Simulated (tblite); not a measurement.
Question: Write a Z-matrix for `OC12C[C](C1)C2` [radical] as optimised with GFN2-xTB. (Doublet state.)

Answer: 
Z-matrix in Å and degrees, rows numbered from 1:
```
O 
C   1  1.3874
C   2  1.5451  1  126.13
C   3  1.5331  2   70.07  1   178.16
C   2  1.5337  1  123.41  3   118.91
C   4  1.5332  3   90.73  2    45.41
H   1  0.9647  2  109.35  3    61.24
H   3  1.0861  2  117.03  1   -70.58
H   3  1.0848  2  117.00  1    66.88
H   5  1.0844  2  116.76  1    68.53
H   5  1.0844  2  116.73  1   -68.38
H   6  1.0860  2  117.08  1    70.48
H   6  1.0846  2  117.02  1   -67.00
```

C4 (carbon bonded to 3 C) is pyramidal (angles 90.7°, 90.4° and 90.4°, sum 271.6°, 0.88 Å off the plane of its three neighbours). The 4-membered ring C2–C5–C4–C6 has internal angles of 70.1° to 90.4° (sum 321°, against 360° for a flat polygon); it is puckered, 0.31 Å rms from its mean plane, widest ring torsion 45°. Of the pairs four or more bonds apart, H10···H13 is among the closest relative to their van der Waals radii: 2.32 Å, 97 % of the sum of Bondi's values. The 4-membered ring C2–C3–C4–C5 has internal angles of 70.1° to 90.4°; it is puckered, 0.31 Å rms from its mean plane, widest ring torsion 45°.

Structure optimised with GFN2-xTB, isolated species. This method treats the open shell by occupation alone, without spin polarisation.

Point group: Cs (tolerance 0.08 Å). Its GFN2-xTB frequencies are all real (lowest 241 cm⁻¹). Torsions: H–O1–C2–C3 61°.

One conformer stands for the species.

The numbers are calculated, not measured.

Wall-clock times with 13 atoms in the input: GFN2-xTB geometry optimisation, 0.16 s; GFN2-xTB harmonic vibrations run, 0.22 s. They ran on one thread of Arm Neoverse V2. Each time covers all that its run computed. The hosts were shared with other jobs.
